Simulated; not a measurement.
Run this with the program, Python API and show what comes out.

The script, `ch2no.py`:
```python
import dft as az
import numpy as np

GEOMETRY = '''
C    -0.48850    0.00890    0.09580
N     0.69090   -0.49770    0.24240
O     1.77140    0.04810   -0.40990
H    -0.64350    0.87000   -0.54230
H    -1.33040   -0.42930    0.61400
'''

molecule = az.Crystal.molecule()
for line in GEOMETRY.strip().splitlines():
    symbol, *xyz = line.split()
    molecule = molecule.atom(symbol, [float(v) for v in xyz])

calculation = (
    molecule.calculation()
    .basis(gaussian='6-31G')
    .functional('pbe0')
    .spin('collinear', total=1)
    .md('nve', timestep=1.0, steps=40, temperature=200, initial_velocities='maxwell_boltzmann', seed=3)
)
frames = []
calculation.session().plan().execute(on_event=lambda e: frames.append(e['data']) if e['event'] == 'md_step' else None)
print('t (fs)   E_pot (eV)      E_kin (eV)   T (K)   d(0-1) (A)')
for f in frames[::3]:
    xyz = np.array(f['positions_ang'])
    print(f'{f["time_fs"]:6.2f} {f["lagrangian_ev"]:14.5f} {f["e_kin_ev"]:10.5f} {f["temperature_k"]:8.1f} {np.linalg.norm(xyz[0] - xyz[1]):9.4f}')
kept = np.array([f['conserved_ev'] for f in frames])
print(f'conserved energy moves by at most {1000 * np.ptp(kept):.3f} meV')
```

```console
$ python ch2no.py
t (fs)   E_pot (eV)      E_kin (eV)   T (K)   d(0-1) (A)
  0.00    -4596.45011    0.07756    200.0    1.2919
  3.00    -4596.44691    0.07837    202.1    1.2929
  6.00    -4596.61791    0.24460    630.8    1.2987
  9.00    -4596.67994    0.30713    792.0    1.2970
 12.00    -4596.56872    0.19873    512.5    1.2806
 15.00    -4596.58423    0.21299    549.3    1.2583
 18.00    -4596.67870    0.30835    795.2    1.2447
 21.00    -4596.73034    0.35640    919.1    1.2539
 24.00    -4596.60424    0.23438    604.4    1.2924
 27.00    -4596.53193    0.15965    411.7    1.3379
 30.00    -4596.48432    0.11361    293.0    1.3549
 33.00    -4596.54206    0.17182    443.1    1.3301
 36.00    -4596.63862    0.26506    683.5    1.2799
 39.00    -4596.51918    0.14965    385.9    1.2296
conserved energy moves by at most 7.396 meV
```

Reading the output:
- The settings weren't tested for convergence.
- The trajectory is only some femtoseconds long, so its temperature is not equilibrated; where the script doesn't relax first, it starts from a rough generated geometry.
- The species is open-shell (spin multiplicity 2).
- The temperature counts the internal degrees of freedom alone.
- With hydrogen a step over 0.5 fs is long.
- Hardware and time: 44 s on 1 thread of Arm Neoverse V2, with other jobs on the host, peak memory 0.17 GiB.

(Lines on the test bed's own set-up are left out of the output.)
